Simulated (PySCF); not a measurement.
Structure elucidation problem

An unknown has the formula C$_{4}$H$_{8}$N$_{2}$. Its calculated NMR data are:

$^{1}$H NMR (600 MHz, computed): δ 6.37 (q, 1H), 6.34 (q, 1H), 2.11 (d, 3H), 1.67 (d, 3H).

$^{13}$C{$^{1}$H} NMR (computed): δ 128.3 (CH), 127.0 (CH), 24.2 (CH3), 14.2 (CH3).

Theoretical values (PySCF 2.14.0 with density-fitted response routines): structure optimised with GFN2-xTB, GIAO PBE0/pcSseg-1 shieldings. Averaged over atoms made equivalent by symmetry, fast rotation or ring inversion, isolated molecule, non-relativistic Hamiltonian, single conformer.

δ = σ(ref) − σ, references computed at the same level: $^{1}$H (σref 31.72) and $^{13}$C (σref 186.93) against TMS.

Which of these isomers gave the spectra?
A. CN1CCC=N1
B. C=NN=C(C)C
C. C=N/N=C\CC
D. C=NNC1CC1
E. C/C=N\N=C\C

Results:

E. 

The formula gives 2 degrees of unsaturation (no ring in the answer). 4 carbon signals for 4 carbons: no two carbons are equivalent. Carbon types of the structure: 2 × CH, 2 × CH3, which accounts for all hydrogens. δC 128.3, 127.0: C=N carbon. δC 24.2, 14.2: methyl carbon; aliphatic region, no heteroatom directly attached. δH 6.37, 6.34: hydrogen on a C=N carbon. δH 2.11, 1.67: hydrogen on a methyl carbon.

The others: C=NN=C(C)C has carbons computed at 131.8, 118.9, 27.4, 16.6, with a different DEPT pattern; C=N/N=C\CC would give 5 signals for carbon-bound and other non-exchanging H, not 4; C=NNC1CC1 would give 3 carbon signals, not 4; CN1CCC=N1 has carbons computed at 134.1, 53.2, 42.3, 37.6, with a different DEPT pattern.

Shifts are as computed. Against solution values, carbons near 30 ppm lie about +3 ppm off and those near 130 ppm about +5 ppm. Of 1211 compounds with measured shifts, 218 miss one by over three times the rms of a fit or turn the order of signals round; such compounds aren't used in these exercises. Multiplicities follow the n + 1 count of equivalent neighbours, as no J values were calculated; m marks all less simple cases, F and P coupling included.

Timing: 5 timed runs behind this (PBE0/pcSseg-1 NMR shielding; inputs of 14 atoms) took 12 to 39 s of wall time each (median 26 s), on one thread of various AMD EPYC, Arm Neoverse and Intel Xeon processors (where recorded). Some hosts were shared, so the times are rough.
